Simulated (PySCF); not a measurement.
Propanoic Acid, C3H6O2, SMILES CCC(=O)O, point group Cs.

Force field and properties: PBE0/pcSseg-1 (PySCF, grid level 2). Vibrational terms come from second-order perturbation theory with semi-diagonal cubic constants, by steps of ±0.6 along the normal coordinates of each isotopologue. The parent has the commonest isotopes.

Equilibrium geometry (Å):

| atom | x | y | z |
| --- | --- | --- | --- |
| C1 | -1.3279 | 0.6092 | 0.2213 |
| C2 | -0.3160 | -0.3471 | -0.3758 |
| C3 | 1.0826 | -0.1195 | 0.1241 |
| O4 | 1.4208 | 0.7161 | 0.9206 |
| O5 | 1.9552 | -0.9810 | -0.4318 |
| H6 | -2.3292 | 0.4027 | -0.1700 |
| H7 | -1.0748 | 1.6479 | -0.0123 |
| H8 | -1.3592 | 0.5202 | 1.3114 |
| H9 | -0.2852 | -0.2779 | -1.4712 |
| H10 | -0.5699 | -1.3943 | -0.1641 |
| H11 | 2.8252 | -0.7656 | -0.0561 |

(1) Give the equilibrium and ground-state rotational constants (MHz) of parent; ¹⁸O at 4.

(2) How is the parent's vibrational correction B0 − Be made up?

(3) And its quartic centrifugal distortion constants from the harmonic force field?

A mode lies under 250 cm⁻¹, where this perturbation treatment is rough. Internal rotors are held in one well.

## Answers

(1) 
```json
{"species": "parent", "Ae": "10251", "Be": "3839.1", "Ce": "2892", "A0": "10164", "B0": "3807.2", "C0": "2870.7", "Δ0 (u Å²)": "-6.419", "harmonic ZPE (cm⁻¹)": "19944"}
{"species": "¹⁸O at 4", "Ae": "9630", "Be": "3822.8", "Ce": "2831.4", "A0": "9549.8", "B0": "3791", "C0": "2810.4", "Δ0 (u Å²)": "-6.411", "harmonic ZPE (cm⁻¹)": "19906"}
```

Δ0 = Ic − Ia − Ib from the ground-state constants.

(2) 
| axis | harmonic | Coriolis | cubic | total (MHz) |
| --- | --- | --- | --- | --- |
| a | 16.7 | -65 | -39.5 | -87.7 |
| b | 4.98 | -7.55 | -29.4 | -31.9 |
| c | 1.52 | -1.81 | -21.1 | -21.4 |

(3) Asymmetric top, A reduction, Ir representation: ΔJ = 0.753 kHz, ΔJK = 3.55 kHz, ΔK = 2.91 kHz, δJ = 0.187 kHz, δK = 0.0848 kHz.

Run time: the PySCF run behind this (11 atoms in its input) took 25 min on one thread of Intel Xeon Platinum 8488C, with a peak memory of 0.63 GiB. The host was shared with other jobs, which can slow a run.
